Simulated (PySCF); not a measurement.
CS₂. Atoms are numbered in the order given.

```xyz
3

S      0.0000     0.0000     1.5483
C      0.0000     0.0000     0.0000
S      0.0000     0.0000    -1.5483
```

Coordinates come from a PBE0-D3(BJ)/def2-TZVP optimisation.

The numbers are results of ωB97X/def2-TZVPD in PySCF, not measurements.

Mulliken values depend strongly on the basis, most of all with diffuse functions as here. Atomic charges (e):

| atom | meta-Löwdin | Mulliken | IAO |
|---|---|---|---|
| S1 | 0.06 | -0.26 | (withheld) |
| C2 | -0.13 | 0.51 | (withheld) |
| S3 | 0.06 | -0.26 | (withheld) |

Task: Some entries are withheld; supply them. (Estimate from the structure and the level; the computed values follow.)

Result: 
- S1, IAO: 0.10
- C2, IAO: -0.21
- S3, IAO: 0.10
